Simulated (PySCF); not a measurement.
A molecule has these computed properties:

- dipole moment (r2SCAN/def2-TZVPD, PySCF; gas phase, geometry B3LYP-D3(BJ)/def2-TZVPD): 3.03 D
- orbital gap (ωB97X/def2-TZVPD, PySCF; gas phase, geometry ωB97X-D3(BJ)/def2-TZVPD): 14.99 eV
- highest occupied level (r2SCAN/def2-TZVPD, PySCF; gas phase, geometry B3LYP-D3(BJ)/def2-TZVPD): -9.33 eV
- mean static polarisability (PBE/def2-TZVPD, PySCF; gas phase, geometry ωB97X-D3(BJ)/def2-TZVPD): 17.3 bohr³
- orbital gap (M06-2X/def2-TZVPD, PySCF; gas phase, geometry B3LYP-D3(BJ)/def2-TZVPD): 12.28 eV
- mean static polarisability (M06-2X/def2-TZVPD, PySCF; gas phase, geometry B3LYP-D3(BJ)/def2-TZVPD): 16.6 bohr³
- mean static polarisability (r2SCAN/def2-TZVPD, PySCF; gas phase, geometry B3LYP-D3(BJ)/def2-TZVPD): 16.8 bohr³
- orbital gap (PBE/def2-TZVPD, PySCF; gas phase, geometry ωB97X-D3(BJ)/def2-TZVPD): 8.09 eV
- highest occupied level (M06-2X/def2-TZVPD, PySCF; gas phase, geometry B3LYP-D3(BJ)/def2-TZVPD): -11.85 eV

Question: To which candidate do these values belong?
(A) C2H7N (SMILES CCN)
(B) C2H6Bi+ (SMILES [CH3][Bi+][CH3])
(C) CHN (SMILES C#N)
(D) C2HCl2+ (SMILES Cl[C+]=CCl)

Answer: C, CHN (SMILES C#N). The others differ: C2H7N (SMILES CCN) has highest occupied level -5.66 eV (r2SCAN/def2-TZVPD, PySCF; gas phase, geometry B3LYP-D3(BJ)/def2-TZVP) and orbital gap 5.12 eV (PBE/def2-TZVPD, PySCF; gas phase, geometry B3LYP-D3(BJ)/def2-TZVP); C2HCl2+ (SMILES Cl[C+]=CCl), computed as a closed-shell singlet, has orbital gap 1.32 eV (PBE/def2-TZVPD, PySCF; gas phase, geometry PBE0-D3(BJ)/def2-SVP) and mean static polarisability 50.7 bohr³ (PBE/def2-TZVPD, PySCF; gas phase, geometry PBE0-D3(BJ)/def2-SVP); C2H6Bi+ (SMILES [CH3][Bi+][CH3]) has orbital gap 1.77 eV (PBE/def2-TZVPD, PySCF; gas phase, geometry B3LYP-D3(BJ)/def2-SVP) and mean static polarisability 63.5 bohr³ (PBE/def2-TZVPD, PySCF; gas phase, geometry B3LYP-D3(BJ)/def2-SVP).
